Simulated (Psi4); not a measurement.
# C2H3Si (SMILES [C]#C[SiH3]): UHF/pcseg-1 (sweep point 6)

What is the vertical doublet–quartet gap of C2H3Si at UHF/pcseg-1 (sweep point 6)? 

Program for the calculation: Psi4 1.11.

## (1) The system as given

C2H3Si: 6 atoms, total charge 0, spin state doublet. SMILES: `[C]#C[SiH3]`. The coordinates come from a PBE0-D4/def2-TZVP relaxation.

Bond lengths: C1–C2 1.212 Å, C2–Si3 1.827 Å, Si3–H4 1.482 Å, Si3–H5 1.482 Å, Si3–H6 1.482 Å. Angles: C1–C2–Si3 179.9°, C2–Si3–H4 108.8°, C2–Si3–H5 108.8°, C2–Si3–H6 108.8°, H4–Si3–H5 110.1°, H4–Si3–H6 110.1°, H5–Si3–H6 110.1°.

## (2) A single-point energy at UHF/pcseg-1 (sweep point 6)

job.dat reads:

```
memory 1600 mb

molecule molecule1 {
  0 2
  C      1.099800    -1.943700     1.067500
  C      0.563900    -0.994100     0.538900
  Si    -0.246300     0.437400    -0.257000
  H     -1.451000    -0.035700    -0.979200
  H      0.706200     1.059100    -1.207200
  H     -0.630600     1.412800     0.790800
  symmetry c1
}

set basis pcseg-1
set reference uhf
set puream true
set scf_type pk
set maxiter 150

E, wfn = energy('hf', return_wfn=True)
print_variables()
```

Launch:

```sh
psi4 job.dat job.out -n 1
```

job.out:

```text
[...]
  Running in c1 symmetry.
[...]
  Nuclear repulsion =   76.367132930564821
[...]
  Multiplicity = 2
[...]
  Nalpha       = 15
  Nbeta        = 14
[...]
    Number of basis functions: 61
[...]
   @UHF iter   1:  -366.13070188860149   -9.61604e-01   5.28601e-03 ADIIS/DIIS
[...]
   @UHF iter  13:  -366.22217639654104    2.15846e-09   3.83210e-07 DIIS
[...]
   @S^2 Observed:                1.130650708E+00
[...]
    Orbital Energies [Eh]
    ---------------------
    Alpha Occupied:
       1A    -68.773257     2A    -11.295605     3A    -11.216192
       4A     -6.142238     5A     -4.258855     6A     -4.257070
       7A     -4.257070     8A     -1.062689     9A     -0.775982
      10A     -0.641404    11A     -0.544608    12A     -0.503454
      13A     -0.503432    14A     -0.446288    15A     -0.446281
    Alpha Virtual:
      16A      0.116432    17A      0.116446    18A      0.129458
      19A      0.193526    20A      0.193527    21A      0.218318
      22A      0.308008    23A      0.322039    24A      0.322045
      25A      0.375022    26A      0.443679    27A      0.598993
[...]
  @UHF Final Energy:  -366.22217639654104
   => Energetics <=
    Nuclear Repulsion Energy =             76.3671329305648214
    One-Electron Energy =                -655.6739154306607134
    Two-Electron Energy =                 213.0846061035548189
    Total Energy =                       -366.2221763965410446
  UHF NO Occupations:
  HONO-2 :   13  A 1.9014980
  HONO-1 :   14  A 1.9014937
[...]
 Multipole Moments:
 ------------------------------------------------------------------------------------
     Multipole            Electronic (a.u.)      Nuclear  (a.u.)        Total (a.u.)
 ------------------------------------------------------------------------------------
 L = 1.  Multiply by 2.5417464519 to convert [e a0] to [Debye]
 Dipole X            :          1.8216998           -1.8970314           -0.0753316
 Dipole Y            :         -3.2201926            3.3529337            0.1327411
 Dipole Z            :          1.7904596           -1.8642941           -0.0738345
 Magnitude           :                                                    0.1695482
[...]
```

It took 6 s on 1 thread of AMD EPYC 7R43 (Zen 3), shared host; peak memory 0.21 GiB.

## (3) The quartet, same level

c2h3si.inp reads:

```
memory 1.6 GB

molecule molecule1 {
  0 4
  C      1.099800    -1.943700     1.067500
  C      0.563900    -0.994100     0.538900
  Si    -0.246300     0.437400    -0.257000
  H     -1.451000    -0.035700    -0.979200
  H      0.706200     1.059100    -1.207200
  H     -0.630600     1.412800     0.790800
  symmetry c1
}

set reference uhf
set puream true
set scf_type pk
set maxiter 150

E = energy("scf/pcseg-1")
print_variables()
```

Launch:

```sh
psi4 c2h3si.inp c2h3si.out -n 1
```

c2h3si.out:

```text
[...]
  Running in c1 symmetry.
[...]
  Nuclear repulsion =   76.367132930564821
[...]
  Multiplicity = 4
[...]
  Nalpha       = 16
  Nbeta        = 13
[...]
    Number of basis functions: 61
[...]
   @UHF iter   1:  -365.86111594234012   -6.92018e-01   6.20998e-03 ADIIS/DIIS
[...]
   @UHF iter  12:  -366.07177083652715   -1.21334e-07   9.12257e-07 DIIS
[...]
   @S^2 Observed:                3.860156890E+00
[...]
    Orbital Energies [Eh]
    ---------------------
    Alpha Occupied:
       1A    -68.767445     2A    -11.301191     3A    -11.244725
       4A     -6.134319     5A     -4.250193     6A     -4.249959
       7A     -4.249528     8A     -1.132724     9A     -0.796426
      10A     -0.667754    11A     -0.601403    12A     -0.564595
      13A     -0.507946    14A     -0.494213    15A     -0.462942
      16A     -0.248375
    Alpha Virtual:
      17A      0.106889    18A      0.128919    19A      0.158548
      20A      0.183415    21A      0.218499    22A      0.298264
      23A      0.314323    24A      0.323663    25A      0.368970
[...]
  @UHF Final Energy:  -366.07177083652715
   => Energetics <=
    Nuclear Repulsion Energy =             76.3671329305648214
    One-Electron Energy =                -655.3968529036001200
    Two-Electron Energy =                 212.9579491365081481
    Total Energy =                       -366.0717708365271505
  UHF NO Occupations:
  HONO-2 :   14  A 1.0000000
  HONO-1 :   15  A 1.0000000
[...]
 Multipole Moments:
 ------------------------------------------------------------------------------------
     Multipole            Electronic (a.u.)      Nuclear  (a.u.)        Total (a.u.)
 ------------------------------------------------------------------------------------
 L = 1.  Multiply by 2.5417464519 to convert [e a0] to [Debye]
 Dipole X            :          1.9072234           -1.8970314            0.0101920
 Dipole Y            :         -3.3652517            3.3529337           -0.0123180
 Dipole Z            :          1.8578203           -1.8642941           -0.0064738
 Magnitude           :                                                    0.0172487
[...]
```

It took 4.5 s on 1 thread of AMD EPYC 7R43 (Zen 3), shared host; peak memory 0.21 GiB.

## (4) Summary of results

At UHF/pcseg-1 (sweep point 6):

| quantity | value |
| --- | --- |
| doublet: total energy | -366.22218 Eh |
| doublet: dipole moment | 0.43 D |
| doublet: HOMO energy (highest over α and β) | -11.28 eV |
| doublet: LUMO energy (lowest over α and β) | 0.77 eV |
| doublet: ⟨S²⟩ | 1.131 |
| quartet: total energy | -366.07177 Eh |
| quartet: dipole moment | 0.04 D |
| quartet: HOMO energy (highest over α and β) | -6.76 eV |
| quartet: LUMO energy (lowest over α and β) | 0.23 eV |
| quartet: ⟨S²⟩ | 3.860 |
| vertical energy of the quartet above the doublet | 4.093 eV |

**Reading.** At this shape the quartet lies 4.09 eV (94 kcal/mol) above the doublet. ⟨S²⟩ (doublet) is 1.13 where a pure doublet has 0.75: the reference is spin-contaminated. ⟨S²⟩ (quartet) is 3.86 where a pure quartet has 3.75: the reference is spin-contaminated.
